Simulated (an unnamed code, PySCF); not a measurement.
Noncovalent pair: HF (SMILES F) (first 2 atoms) with HF (SMILES F); geometry from B3LYP-D3(BJ)/def2-TZVP, rigid monomers moved along the line of their centres of mass till F1···H4 is 1.62 Å.
(charge 0, multiplicity 1):
```xyz
4

F     -0.002    -0.046     0.241
H     -0.531    -0.702    -0.147
F     -0.135    -0.320     2.758
H      0.010    -0.098     1.865
```

Counterpoise-corrected where a basis set is named; no monomer relaxation.

Frozen-core correlation.

Run with the unnamed code with Gaussian orbitals; PySCF for the dispersion terms.

### Question
One of these levels gives -99.7 meV for the interaction energy. Name it.
A) MP2/aug-cc-pVQZ
B) B3LYP-D4/def2-TZVPPD
C) SCS-MP2/aug-cc-pVDZ
D) r2SCAN/def2-TZVPPD

### Answer
C, SCS-MP2/aug-cc-pVDZ. The others give -195.0 (r2SCAN/def2-TZVPPD), -175.7 (B3LYP-D4/def2-TZVPPD), -158.2 (MP2/aug-cc-pVQZ)
